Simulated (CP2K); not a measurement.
**wB97X/cc-pVTZ run of MgCl2 (SMILES [Cl][Mg][Cl])**

What is the energy change on altering one bond length of MgCl2 at wB97X/cc-pVTZ? 

Program for the calculation: CP2K 2026.2.

### Step 1. The structure to begin with

MgCl2: 3 atoms, total charge 0, spin state singlet. SMILES: `[Cl][Mg][Cl]`. The coordinates come from a PBE0-D4/def2-TZVP relaxation.

Bond lengths: Cl1–Mg2 2.169 Å, Mg2–Cl3 2.169 Å. Angles: Cl1–Mg2–Cl3 179.9°.

### Step 2. The energy at wB97X/cc-pVTZ

Input file molecule.xyz:

```xyz
3

Cl     0.464200     2.042800     0.469200
Mg    -0.005100    -0.021200    -0.004700
Cl    -0.470100    -2.086400    -0.477600
```

Input file mol.inp:

```
&global
 project_name mol
 run_type ENERGY
 print_level MEDIUM
&end global

&force_eval
 method QS
 &dft
  basis_set_file_name ./cc_pvtz.basis
  potential_file_name POTENTIAL
  &qs
   method GAPW
   eps_default 1.0E-10
  &end qs
  &mgrid
   cutoff 280
   rel_cutoff 50
   ngrids 4
  &end mgrid
  &poisson
   periodic NONE
   poisson_solver MULTIPOLE
  &end poisson
  &scf
   scf_guess ATOMIC
   eps_scf 1.0E-07
   max_scf 150
   added_mos 3
   &diagonalization
    algorithm STANDARD
   &end diagonalization
   &mixing
    method DIRECT_P_MIXING
    alpha 0.4
   &end mixing
  &end scf
  &xc
   &xc_functional
    &hyb_gga_xc_wb97x
    &end hyb_gga_xc_wb97x
   &end xc_functional
   &hf
    fraction 1.0
    &screening
     eps_schwarz 1.0E-10
    &end screening
    &interaction_potential
     potential_type MIX_CL
     scale_coulomb 0.157706
     scale_longrange 0.842294
     omega 0.3
    &end interaction_potential
    &memory
     max_memory 1050
    &end memory
   &end hf
  &end xc
  &print
   &moments
    periodic F
    reference COM
    max_moment 1
   &end moments
   &mo ON
    energies T
    occupation_numbers T
    ndigits 6
    &each
     qs_scf 0
    &end each
    add_last NUMERIC
   &end mo
   &lowdin ON
   &end lowdin
   &hirshfeld OFF
   &end hirshfeld
   &mo_molden ON
    ndigits 8
   &end mo_molden
  &end print
 &end dft
 &subsys
  &cell
   abc 10.3 13.5 10.3
   periodic NONE
  &end cell
  &topology
   coord_file_name molecule.xyz
   coord_file_format XYZ
   &center_coordinates
   &end center_coordinates
  &end topology
  &kind Cl
   basis_set cc-pVTZ
   potential ALL
   lebedev_grid 194
   radial_grid 100
  &end kind
  &kind Mg
   basis_set cc-pVTZ
   potential ALL
   lebedev_grid 194
   radial_grid 100
  &end kind
 &end subsys
&end force_eval
```

Run with:

```
$ OMP_NUM_THREADS=1 cp2k.psmp -i mol.inp -o mol.out
```

The log of the run:

```text
CP2K| version string:                                       CP2K version 2026.2
[...]
 GLOBAL| Method name                                                        CP2K
[...]
 GLOBAL| Run type                                                         ENERGY
[...]
 DFT| Spin restricted Kohn-Sham (RKS) calculation                            RKS
 DFT| Multiplicity                                                             1
[...]
 DFT| Charge                                                                   0
[...]
 FUNCTIONAL| HYB_GGA_XC_WB97X:
[...]
 QS| Method:                                                                GAPW
[...]
 QS| Density cutoff [a.u.]:                                                140.0
[...]
 QS| Relative density cutoff [a.u.]:                                        25.0
[...]
                             - Atoms:                                          3
[...]
                             - Spherical basis functions:                    102
[...]
 Number of electrons:                                                         46
[...]
     1 P_Mix/Diag. 0.40E+00   52.1     1.38411328     -1120.6734582465 -1.12E+03
[...]
    18 DIIS/Diag.  0.14E-07    1.3     0.00000003     -1120.6732549877 -2.27E-13
  *** SCF run converged in    18 steps ***
[...]
  Overlap energy of the core charge distribution:               0.00000000000000
  Self energy of the core charge distribution:               -590.25057261171469
  Core Hamiltonian energy:                                   -552.27974547905399
  Hartree energy:                                              82.04161605196641
  Exchange-correlation energy:                                 -8.55487389466397
  Hartree-Fock Exchange energy:                               -17.47314869375281
[...]
                     Mulliken Population Analysis
 #  Atom  Element  Kind  Atomic population                           Net charge
       1     Cl       1         17.355727                             -0.355727
       2     Mg       2         11.288548                              0.711452
       3     Cl       1         17.355726                             -0.355726
 # Total charge                             46.000000                 -0.000000
[...]
  Dipole moment [Debye]
    X= -0.1145750E-01 Y=  0.3166911E-02 Z= -0.2662603E-02  Total=      0.0121817
 ENERGY| Total FORCE_EVAL ( QS ) energy [hartree]          -1120.673254987658311
[...]
```

It took 76 s on 1 thread of Arm Neoverse V2, shared host; peak memory 0.81 GiB.

### Step 3. The distorted shape, same level

Input file gas.inp:

```
&GLOBAL
  PROJECT gas
  RUN_TYPE ENERGY
  PRINT_LEVEL MEDIUM
&END GLOBAL

&FORCE_EVAL
  METHOD QS
  &DFT
    BASIS_SET_FILE_NAME ./cc_pvtz.basis
    POTENTIAL_FILE_NAME POTENTIAL
    CHARGE 0
    MULTIPLICITY 1
    &QS
      METHOD GAPW
      EPS_DEFAULT 1.0E-10
    &END QS
    &MGRID
      CUTOFF 280
      REL_CUTOFF 50
      NGRIDS 4
    &END MGRID
    ! no periodic images
    &POISSON
      PERIODIC NONE
      POISSON_SOLVER MULTIPOLE
    &END POISSON
    ! SCF settings
    &SCF
      SCF_GUESS ATOMIC
      EPS_SCF 1.0E-06
      MAX_SCF 40
      &OT ON
        MINIMIZER DIIS
        PRECONDITIONER FULL_ALL
      &END OT
      &OUTER_SCF
        EPS_SCF 1.0E-06
        MAX_SCF 8
      &END OUTER_SCF
    &END SCF
    ! exchange and correlation
    &XC
      &XC_FUNCTIONAL
        &HYB_GGA_XC_WB97X
        &END HYB_GGA_XC_WB97X
      &END XC_FUNCTIONAL
      ! exact exchange
      &HF
        FRACTION 1.0
        &SCREENING
          EPS_SCHWARZ 1.0E-10
          SCREEN_ON_INITIAL_P F
        &END SCREENING
        &INTERACTION_POTENTIAL
          POTENTIAL_TYPE MIX_CL
          SCALE_COULOMB 0.157706
          SCALE_LONGRANGE 0.842294
          OMEGA 0.3
        &END INTERACTION_POTENTIAL
        &MEMORY
          MAX_MEMORY 1050
        &END MEMORY
      &END HF
    &END XC
    ! extra output
    &PRINT
      &MOMENTS
        PERIODIC F
        REFERENCE COM
        MAX_MOMENT 1
      &END MOMENTS
      &MO_CUBES
        NLUMO 5
        NHOMO -1
        WRITE_CUBE F
      &END MO_CUBES
      &LOWDIN ON
      &END LOWDIN
      &HIRSHFELD OFF
      &END HIRSHFELD
    &END PRINT
  &END DFT
  &SUBSYS
    &CELL
      ABC [angstrom] 10.4 13.8 10.4
      PERIODIC NONE
    &END CELL
    &COORD
      UNIT bohr
      Cl     1.0090023     4.4456544     1.0206902
      Mg     0.1221538     0.5452597     0.1251490
      Cl    -0.8883603    -3.9427246    -0.9025332
    &END COORD
    &TOPOLOGY
      &CENTER_COORDINATES
      &END CENTER_COORDINATES
    &END TOPOLOGY
    &KIND Cl
      BASIS_SET cc-pVTZ
      POTENTIAL ALL
      LEBEDEV_GRID 194
      RADIAL_GRID 100
    &END KIND
    &KIND Mg
      BASIS_SET cc-pVTZ
      POTENTIAL ALL
      LEBEDEV_GRID 194
      RADIAL_GRID 100
    &END KIND
  &END SUBSYS
&END FORCE_EVAL
```

Run with:

```
$ OMP_NUM_THREADS=1 cp2k.psmp gas.inp > gas.out
```

The log of the run:

```text
CP2K| version string:                                       CP2K version 2026.2
[...]
 GLOBAL| Method name                                                        CP2K
[...]
 GLOBAL| Run type                                                         ENERGY
[...]
 DFT| Spin restricted Kohn-Sham (RKS) calculation                            RKS
 DFT| Multiplicity                                                             1
[...]
 DFT| Charge                                                                   0
[...]
 FUNCTIONAL| HYB_GGA_XC_WB97X:
[...]
 QS| Method:                                                                GAPW
[...]
 QS| Density cutoff [a.u.]:                                                140.0
[...]
 QS| Relative density cutoff [a.u.]:                                        25.0
[...]
                             - Atoms:                                          3
[...]
                             - Spherical basis functions:                    102
[...]
 Number of electrons:                                                         46
[...]
     1 OT DIIS     0.15E+00   51.0     0.33306161     -1091.7401987772 -1.09E+03
[...]
     9 OT DIIS     0.15E+00    1.4     0.00000091     -1120.6554851222 -2.75E-09
  *** SCF run converged in     9 steps ***
[...]
  Overlap energy of the core charge distribution:               0.00000000000000
  Self energy of the core charge distribution:               -590.25057261171469
  Core Hamiltonian energy:                                   -552.42734518987265
  Hartree energy:                                              82.16902599596514
  Exchange-correlation energy:                                 -8.52168481618670
  Hartree-Fock Exchange energy:                               -17.45982260178898
[...]
                     Mulliken Population Analysis
 #  Atom  Element  Kind  Atomic population                           Net charge
       1     Cl       1         17.335906                             -0.335906
       2     Mg       2         11.190971                              0.809029
       3     Cl       1         17.473123                             -0.473123
 # Total charge                             46.000000                 -0.000000
[...]
  Dipole moment [Debye]
    X=  0.3027368E+00 Y=  0.1384181E+01 Z=  0.3166715E+00  Total=      1.4518566
[...]
 WARNING : did not converge in ot_eigensolver
 number of iterations          299  exceeded maximum
 current gradient / target gradient   2.0178878850651204E-004  /    1.0000000000000001E-005
[...]
 HOMO - LUMO gap [eV] :   10.295509
 ENERGY| Total FORCE_EVAL ( QS ) energy [hartree]          -1120.655485122210166
[...]
```

Wall time 2 min (1 thread of Arm Neoverse V2, shared host); peak memory 0.85 GiB.

### Step 4. Outcome

At wB97X/cc-pVTZ:

| quantity | value |
| --- | --- |
| first shape: total energy | -1120.67325 Eh |
| first shape: dipole moment | 0.01 D |
| first shape: HOMO energy | -11.40 eV |
| first shape: LUMO energy | 0.05 eV |
| first shape: HOMO–LUMO gap | 11.45 eV |
| distorted shape: total energy | -1120.65549 Eh |
| distorted shape: dipole moment | 1.45 D |
| distorted shape: HOMO energy | -10.77 eV |
| distorted shape: LUMO energy | -0.47 eV |
| distorted shape: HOMO–LUMO gap | 10.30 eV |
| energy change with the Mg2–Cl3 bond stretched from 2.169 to 2.494 Å | 0.484 eV |

In words: With the Mg2–Cl3 bond stretched from 2.169 to 2.494 Å the energy rises by 0.48 eV (46.7 kJ/mol). The first shape isn't relaxed at this level, so the change isn't measured from a minimum.
